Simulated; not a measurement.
Breaking the Li1–Cl2 bond in LiCl (multiplicity 1 held). Energies count from the point at 2.017 Å.


Restricted levels (R-, RO-) in cc, def2 and unpolarised 6-31G sets keep to the state of the molecule at rest. Unrestricted levels (U-) break spin symmetry where that is lower. Levels need not reach the same state.

Frozen-core correlation.

Run with Gaussian orbitals. Each number belongs to the level named beside it.

Energies in kcal/mol.

| R (Å) | R-MP2/aug-cc-pV(D+d)Z | U-MP2/aug-cc-pV(D+d)Z | U-SCS-MP2/aug-cc-pV(D+d)Z | R-CCSD/aug-cc-pV(D+d)Z |
|---|---|---|---|---|
| 1.613 | 39.3 | 39.3 | 39.3 | 39.2 |
| 1.815 | 9.1 | 9.1 | 9.1 | 9.0 |
| 2.017 | 0.0 | 0.0 | 0.0 | 0.0 |
| 2.219 | 0.9 | 0.9 | 0.9 | 1.0 |
| 2.420 | 6.4 | 6.4 | 6.5 | 6.5 |
| 2.723 | 17.8 | 17.8 | 17.9 | 18.0 |
| 3.025 | 29.7 | 29.7 | 29.7 | 30.0 |
| 3.529 | 47.1 | 47.1 | 47.2 | 47.6 |
| 4.034 | 61.1 | 61.1 | 61.2 | 61.5 |
| 4.639 | 73.8 | 73.8 | 74.0 | 74.3 |
| 5.445 | 85.9 | 106.4 | 104.4 | 86.3 |
| 6.454 | 96.3 | 107.1 | 105.0 | 96.7 |
| 8.067 | 107.0 | 107.2 | 105.1 | 107.5 |

Doubts at one or more of the structures used: a restricted determinant that unrestricted orbitals would lower (R-MP2/aug-cc-pV(D+d)Z, R-CCSD/aug-cc-pV(D+d)Z); a spin-contaminated determinant (U-MP2/aug-cc-pV(D+d)Z, U-SCS-MP2/aug-cc-pV(D+d)Z); T1 above 0.05 (R-CCSD/aug-cc-pV(D+d)Z).
